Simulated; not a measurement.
Start from `FCC1CC1` and change one atom or group to get `NCC1CC1`.

PBE0-D4/def2-TZVP geometries, multiplicity 1. Each molecule was computed in one conformer, which needn't be the lowest.

| property | `FCC1CC1` |
| --- | --- |
| size of the dipole moment (ωB97M-V/def2-TZVPP) / D | 1.91 |
| size of the dipole moment (PBE/def2-TZVPP) / D | 1.80 |
| HOMO energy (PBE/def2-TZVPP) / eV | -7.11 |
| LUMO energy (B3LYP/def2-TZVPP) / eV | 1.18 |
| LUMO energy (PBE0/def2-TZVPP) / eV | 1.53 |
| HOMO–LUMO gap (B3LYP/def2-TZVPP) / eV | 9.43 |

**Question.** What does the change do to each property? (Estimate.)

**Answer.** Computed: 
```
                                          property  `NCC1CC1`  shift
size of the dipole moment (ωB97M-V/def2-TZVPP) / D       1.37  -0.54
    size of the dipole moment (PBE/def2-TZVPP) / D       1.30  -0.50
                 HOMO energy (PBE/def2-TZVPP) / eV      -5.32   1.79
               LUMO energy (B3LYP/def2-TZVPP) / eV       0.86  -0.32
                LUMO energy (PBE0/def2-TZVPP) / eV       1.21  -0.32
             HOMO–LUMO gap (B3LYP/def2-TZVPP) / eV       7.41  -2.02
```

With PBE0 the HOMO rises by 1.67 eV and the LUMO falls by 0.32 eV, so the gap narrows by about 1.99 eV. PBE moves the HOMO by 1.79 eV and ωB97M-V by 1.58 eV. Dipoles are sizes alone; their direction can turn.

B3LYP here is the variant with VWN-RPA as its local correlation; programs differ in this.

Positive LUMOs are unbound, so they and the gaps depend on the basis.

Wall-clock times of runs on species here (12 to 14 atoms): PBE0-D4/def2-TZVPP single point (2 runs), 2.6 to 3 s each; B97M-V/def2-TZVPP single point, 8.5 s; wB97M-V/def2-TZVPP single point (2 runs), 9.5 to 13 s each; PBE0-D4/def2-TZVP relaxation (2 runs), 20 to 25 s each; PBE0-D4/def2-TZVP vibrational analysis, 2.2 min. They ran on 4 threads of Arm Neoverse V1 (where recorded). Some hosts were shared, so the times are rough. The program was a development build.
